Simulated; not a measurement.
Input file:

```yaml
crystal:
  periodic: [false, false, false]
  atoms:
    - {symbol: Ga, position_ang: [0.000000, 0.266084, 1.711450]}
    - {symbol: Ga, position_ang: [0.000000, 0.262906, -1.608935]}
    - {symbol: P, position_ang: [0.000000, -1.233398, -0.141295]}
    - {symbol: H, position_ang: [0.000000, 1.309756, -2.749404]}
basis:
  gaussian: {orbitals: "6-31G*", point_charges: [{charge: 0.50, position_ang: [3.921, -0.220, -0.461]}]}
magnetization: {spin_polarized: false, initial_magnetization: 2}
correlation: {method: sc_nevpt2, electrons: outside_noble_gas, active_space: {window: {electrons: 5, orbitals: 4}}}
```

```sh
$ dft run in.yaml --threads 1 --pin off --events-out ev --progress --plain --max-ram 2393MiB
```

How does this run end?

Stopped by an error. The input was made wrong on purpose (impossible active window), so the run isn't a sound calculation of what was asked.
```
819 factors; integrals over basis functions are off by at most 5.8e-4 eV
mean field evaluation 1: about -113937.6668 eV, gradient 1.4e1 eV
mean field evaluation 2: about -113937.7100 eV, gradient 1.4e1 eV
mean field evaluation 4: about -113938.8417 eV, gradient 2.3e0 eV
mean field evaluation 8: about -113938.9087 eV, gradient 6.1e-1 eV
mean field evaluation 16: about -113939.0276 eV, gradient 3.3e-2 eV
mean field evaluation 32: about -113939.0256 eV, gradient 3.3e-1 eV
mean field evaluation 64: about -113939.0246 eV, gradient 1.2e-1 eV
mean field evaluation 96: about -113939.0203 eV, gradient 3.5e-1 eV
mean field evaluation 128: about -113938.9096 eV, gradient 6.1e-1 eV
mean field evaluation 160: about -113939.0276 eV, gradient 1.4e-5 eV
mean field -113939.02762839 eV, -4187.1820346965 hartree, gradient 2.0e-6 eV, S^2 2.000000; 11 other end points of the search recorded, 0 dependent functions left out
reference -113939.02762839 eV, -4187.1820346965 hartree; 40, 38 occupied and 51, 53 virtual orbitals, 819 factors
Error: 5 electrons in 4 orbitals form no window around the highest filled level of the reference
```

Timing: the run behind this (4 atoms in its input) lasted 19 s of wall time on one thread of Arm Neoverse V1. The host was shared, and the program was a development build.
